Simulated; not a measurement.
**Loss of H2O: C4H10OS → C4H8S + H2O**

Species: C4H10OS (diethyl sulfoxide) `CCS(=O)CC`, singlet; C4H8S (ethyl vinyl sulfide) `C=CSCC`, singlet; H2O (water) `O`, singlet. 

Shapes, held fixed at every level: PBE0-D4/def2-TZVP. Flexible molecules stand in one conformer, not always the lowest. Programs: an electronic-structure code. The zero-point and thermal change to 298 K, harmonic and unscaled (PBE0-D4/def2-TZVP), is -9.3 kJ/mol.

| level | kind | ΔH(298 K) (kJ/mol) | less CCSD(T)/CBS estimate |
| --- | --- | --- | --- |
| B3LYP-D4/def2-TZVPP | global hybrid | -1.6 | +3.0 |
| PBE0-D4/def2-TZVPP | global hybrid | +15.7 | +20.3 |
| r2SCAN0-D4/def2-TZVPP | global hybrid | +16.1 | +20.7 |
| wB97X-V/def2-TZVPP | range-separated hybrid | +14.8 | +19.4 |
| MP2/def2-SVP | perturbation theory | -50.0 | -45.4 |
| CCSD(T)/def2-SVP | coupled cluster or CI | -58.5 | -53.9 |
| CCSD(T)/def2-TZVPP | coupled cluster or CI | -11.4 | -6.8 |
| CCSD(T)/CBS estimate | coupled cluster or CI | -4.6 | 0.0 |

The highest level, CCSD(T)/CBS estimate, gives ΔH(298 K) = -4.6 kJ/mol; the levels span -58.5 to +16.1. They disagree on the sign: 3 of 8 are positive. The column of differences is taken from that level and isn't an error. No measured value is set beside it here. The CBS estimate extrapolates MP2 from def2-TZVPP and def2-QZVPP and adds CCSD(T) − MP2 in the triple-zeta set, cores frozen.

Timing: 21 of the runs behind this (inputs of 3 to 16 atoms) took 0.15 s to 3.2 min of wall time each (median 6.5 s), on 2 to 4 threads of AMD EPYC 7R13 (where recorded), plus one NVIDIA H100 GPU for 7 of the runs. Some hosts and some GPUs were shared with other jobs. The program was a development build.
